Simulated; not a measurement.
Input for the program: FCI/cc-pVDZ on BH3 (SMILES B), a point of a bond scan (R = 1.308 Å).

Input:
```yaml
crystal:
  periodic: [false, false, false]
  atoms:
    - {symbol: B, position_ang: [0.00000000, 0.00000000, 0.00000000]}
    - {symbol: H, position_ang: [-0.13998903, 1.30084190, -0.00158959]}
    - {symbol: H, position_ang: [-0.96039555, -0.70151079, -0.01499152]}
    - {symbol: H, position_ang: [1.08765831, -0.48107276, 0.01643660]}
basis:
  gaussian:
    orbitals: cc-pVDZ
magnetization: {spin_polarized: false}
correlation: {method: fci, electrons: outside_noble_gas}
```

The head of its log:

```
WARN dft: RAYON_NUM_THREADS=1 ignored (pool sized by the plan → 1); use --threads N
Functional definition: HF
integrals: 0.01 GiB planned
526 factors; integrals over basis functions are off by at most 1.4e-7 eV
mean field: 0.05 GiB planned
mean field evaluation 1: about -717.5943 eV, gradient 9.4e0 eV
mean field evaluation 2: about -717.5940 eV, gradient 9.4e0 eV
mean field evaluation 4: about -717.9989 eV, gradient 1.8e-1 eV
mean field evaluation 8: about -717.9991 eV, gradient 1.4e-4 eV
mean field -717.99907947 eV, -26.3859794932 hartree, gradient 5.8e-7 eV, S^2 0.000000; 0 other end points of the search recorded, 0 dependent functions left out
1 core orbitals not correlated
reference -717.99907947 eV, -26.3859794932 hartree; 3, 3 occupied and 25, 25 virtual orbitals, 526 factors
```

Predict the final total energy.

-26.5051 hartree.
